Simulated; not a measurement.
in.yaml

```yaml
crystal:
  periodic: [false, false, false]
  atoms:
    - {symbol: O, position_ang: [0.080329, 1.041330, 0.333186]}
    - {symbol: P, position_ang: [-0.013472, -0.397140, 0.947657]}
    - {symbol: Si, position_ang: [-0.080031, -0.131656, -1.198682]}
    - {symbol: H, position_ang: [1.368899, -0.656918, -1.009689]}
basis:
  gaussian: {orbitals: STO-3G}
total_charge: 1
magnetization: {spin_polarized: false, initial_magnetization: 1}
hamiltonian: {xc: {name: PBE}}
correlation: {method: bccd, electrons: all}
output: {forces: true}
```

```sh
$ dft run in.yaml --threads 1 --pin off --events-out ev --progress --plain --max-ram 2393MiB
```

Q: Roughly how long does this take on 1 thread of Arm Neoverse V2, shared host, and how much host memory?

A: 9 s wall and 0.13 GiB.

```
279 factors; integrals over basis functions are off by at most 2.6e-5 eV
mean field evaluation 1: about -18973.5032 eV, gradient 5.0e1 eV
mean field evaluation 2: about -18973.4934 eV, gradient 5.0e1 eV
mean field evaluation 4: about -18979.8501 eV, gradient 4.2e1 eV
mean field evaluation 8: about -18984.6872 eV, gradient 7.5e0 eV
mean field evaluation 16: about -18985.0602 eV, gradient 9.2e-2 eV
mean field evaluation 32: about -18985.0600 eV, gradient 2.1e-1 eV
mean field evaluation 64: about -18946.2143 eV, gradient 3.2e1 eV
mean field -18985.06024145 eV, -697.6880953372 hartree, gradient 9.0e-7 eV, S^2 0.750000; 5 other end points of the search recorded, 0 dependent functions left out
mean field evaluation 96: about -18955.8822 eV, gradient 2.9e0 eV
mean field evaluation 128: about -18955.7064 eV, gradient 4.5e0 eV
mean field evaluation 160: about -18956.4072 eV, gradient 2.2e0 eV
...
cycle  28  -6.03869886 eV  change   -8.2e-6 eV  update   2.4e-6
cycle  29  -6.03869820 eV  change    6.6e-7 eV  update   1.5e-6
cycle  30  -6.03869874 eV  change   -5.4e-7 eV  update   1.0e-6
cycle  31  -6.03869808 eV  change    6.6e-7 eV  update   7.1e-7
cycle  32  -6.03869781 eV  change    2.6e-7 eV  update   5.0e-7
cycle  33  -6.03869798 eV  change   -1.6e-7 eV  update   3.3e-7
cycle  34  -6.03869822 eV  change   -2.5e-7 eV  update   2.2e-7
cycle  35  -6.03869837 eV  change   -1.5e-7 eV  update   1.6e-7
cycle  36  -6.03869823 eV  change    1.4e-7 eV  update   1.3e-7
cycle  37  -6.03869831 eV  change   -7.9e-8 eV  update   1.1e-7
WARN: the results are in doubt because among natural orbitals full CI differs from the method by -0.260 eV
the calculation of the forces begins
Total energy: -18960.99908463 eV, -696.8038641332 hartree
Atom 0 at     0.080329     1.041330     0.333186 Å, force    -0.537396     1.993398    -1.199265 eV/Å
Atom 1 at    -0.013472    -0.397140     0.947657 Å, force     0.404942    -2.595028     4.717143 eV/Å
Atom 2 at    -0.080031    -0.131656    -1.198682 Å, force     1.182030     0.831797    -3.328706 eV/Å
Atom 3 at     1.368899    -0.656918    -1.009689 Å, force    -1.049576    -0.230167    -0.189173 eV/Å
Dipole moment:    -0.040897    -0.323616     0.073363 e Å
In doubt: among natural orbitals full CI differs from the method by -0.260 eV
```

Forces (eV/Å):
```
O   -0.537  1.993 -1.199
P    0.405 -2.595  4.717
Si   1.182  0.832 -3.329
H   -1.050 -0.230 -0.189
```
